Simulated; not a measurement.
Pulling on the S1–H2 bond and 1 like it together in H2S (SMILES S) (multiplicity 1 held, fragments rigid). Energies count from the point at 1.343 Å.
Geometry at that point (charge 0, multiplicity 1):
```xyz
3

S     -0.00037     0.10311     0.00000
H     -0.96731    -0.82833     0.00000
H      0.97319    -0.82142     0.00000
```

Signs of static correlation in cc-pV(T+d)Z, from runs.

```tsv
R (Å)	T1 of restricted CCSD	⟨S²⟩ of UHF	largest double amplitude of restricted CCSD
1.074	0.009	0.000	0.048
1.208	0.009	0.000	0.047
1.343	0.009	0.000	0.048
1.477	0.010	0.000	0.052
1.611	0.012	0.000	0.067
1.813	0.015	0.206	0.096
2.014	0.020	1.081	?
2.350	0.029	1.680	0.210
2.685	0.040	1.889	0.319
3.088	0.066	1.974	0.466
3.625	0.064	2.004	?
4.296	0.066	2.011	0.699
```

Task: What belongs in the gaps?

Result: 
- 2.014, largest double amplitude of restricted CCSD: 0.132
- 3.625, largest double amplitude of restricted CCSD: 0.620

Doubts at one or more of the structures used: a restricted determinant that unrestricted orbitals would lower (R-CCSD(T)/cc-pV(T+d)Z); other coupled-cluster roots lie near (R-CCSD(T)/cc-pV(T+d)Z); T1 above 0.05 (R-CCSD(T)/cc-pV(T+d)Z, U-CCSD(T)/cc-pV(T+d)Z); a spin-contaminated determinant (U-CCSD(T)/cc-pV(T+d)Z); the program's own flag: large difference (U-CCSD(T)/cc-pV(T+d)Z).
